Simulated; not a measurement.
in.yaml

```yaml
crystal:
  periodic: [false, false, false]
  atoms:
    - {symbol: C, position_ang: [0.000000, -0.024020, 2.154831]}
    - {symbol: O, position_ang: [0.000000, 0.064782, 1.031260]}
    - {symbol: Si, position_ang: [0.000000, -0.078311, -1.463067]}
    - {symbol: H, position_ang: [0.000000, 1.439987, -1.279434]}
basis:
  gaussian: {orbitals: cc-pVDZ}
magnetization: {spin_polarized: false, initial_magnetization: 3}
correlation: {active_space: {ras: {orbitals: [6, 3, 35], electrons: 15, max_holes: 2, max_particles: 2}, fixed_orbitals: true}}
accuracy: high
```

```sh
$ dft run in.yaml --threads 1 --pin off --events-out ev --progress --plain --max-ram 2393MiB
```

**Question.** Roughly how long does this take on 1 thread of Arm Neoverse V1, shared host, and how much host memory?

**Answer.** 42 s wall and 0.17 GiB.

```
1032 factors; integrals over basis functions are off by at most 3.6e-9 eV
mean field evaluation 1: about -10940.1126 eV, gradient 2.3e1 eV
mean field evaluation 2: about -10940.1201 eV, gradient 2.3e1 eV
mean field evaluation 4: about -10941.9921 eV, gradient 2.9e0 eV
mean field evaluation 8: about -10942.1344 eV, gradient 5.0e-2 eV
mean field evaluation 16: about -10942.1344 eV, gradient 1.8e-8 eV
mean field -10942.13440807 eV, -402.1160226514 hartree, gradient 2.2e-8 eV, S^2 3.750000; 0 other end points of the search recorded, 0 dependent functions left out
reference -10942.13440807 eV, -402.1160226514 hartree; 16, 13 occupied and 35, 38 virtual orbitals, 1032 factors
state -10951.10297539 eV, -402.4456114214 hartree
Total energy: -10951.10297539 eV, -402.4456114214 hartree
```

Natural occupations: 1.9883 1.9772 1.9663 1.9635 1.9611 1.9610 0.9973 0.9930 0.9928 0.0383 0.0382 0.0164 0.0156 0.0089 0.0064 0.0061 0.0058 0.0055 0.0053 0.0051 0.0050 0.0049 0.0045 0.0042.
